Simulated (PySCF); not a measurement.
# Does the structure fit the spectrum?

A compound C4H5F gives the data below (simulated from a calculation) and was assigned the structure `F[C@H]1C=CC1`.

¹³C{¹H} NMR (computed): δ 170.8 (C, d, J = 325.6 Hz), 137.0 (CH, d, J = 25.1 Hz), 124.8 (CH2, d, J = 3.8 Hz), 99.9 (CH2, d, J = 23.1 Hz).

¹H NMR (400 MHz, computed): δ 6.14 (m, 1H), 5.92 (m, 1H), 5.52 (m, 1H), 4.93 (dtd, J = 13.3, 1.9, 1.0 Hz, 1H), 4.57 (ddd, J = 41.6, 2.1, 1.1 Hz, 1H).

- coordinates at the PBE0-D3(BJ)/def2-SVP level
- NMR shieldings at PBE0/pcSseg-1/GIAO
- couplings computed with B3LYP/pcJ-1 (spin–dipole term only in couplings to heteroatoms)
- program: PySCF 2.14
- a single conformation, in vacuum, relativity neglected

δ = σ(ref) − σ, references computed at the same level: ¹H and ¹³C against TMS.

(1) Compare with the shifts computed for the proposed structure, pairing carbons in order of shift.

(2) Which isomer fits?

Results:

(1) Structure with atom numbers: `[F:1][C@H:2]1[CH:3]=[CH:4][CH2:5]1`; H(Xn) means a hydrogen on atom n.

| atom | computed for proposal | given list | difference |
| --- | --- | --- | --- |
| C4 | 148.4 | 170.8 | -22.4 |
| C3 | 148.3 | 137.0 | +11.3 |
| C2 | 87.6 | 124.8 | -37.2 |
| C5 | 42.5 | 99.9 | -57.4 |

The rms difference is 36.4 ppm and the largest -57.4 ppm at C5 (allylic sp3 CH2). The carbon types in order of shift don't match either: CH, CH, CH, CH2 for the proposal against C, CH, CH2, CH2 in the data. The proposal doesn't fit.

(2) `C(C=C)(=C)F`.

Carbon types of the structure: 1 × C, 1 × CH, 2 × CH2, which accounts for all hydrogens. δC 170.8: fully substituted alkene carbon. δC 137.0: alkene CH; as expected for a trigonal carbon in a double bond. δC 124.8, 99.9: terminal =CH2 carbon. δH 5.92, 5.52, 4.93, 4.57: hydrogen on a terminal =CH2 carbon; olefinic region.

Other isomers checked: C=C=CCF (rms 41.0 ppm).

The shifts were computed for this structure.

Common functionals overestimate the size of one-bond C–F couplings by tens of Hz; these are unscaled. Splittings below 1 Hz are ignored in the labels, and close J values are merged. Unscaled 3J(H,H) at this level run about 10 % above measured values. Shifts are as computed. Against solution values, carbons near 30 ppm lie about +2 ppm off and those near 130 ppm about +5 ppm. Of 1211 compounds with measured shifts, 218 miss one by over three times the rms of a fit or turn the order of signals round; such compounds aren't used in these exercises.

Wall times with 10 atoms in the input: PBE0/pcSseg-1 NMR shielding (3 runs), 6.3 to 6.7 s each; B3LYP/pcJ-1 indirect spin-spin coupling, 15 s. They ran on one thread of Arm Neoverse V1 (where recorded). The times give a sense of scale, and aren't a controlled comparison. Some hosts were shared with other jobs, which can slow a run.
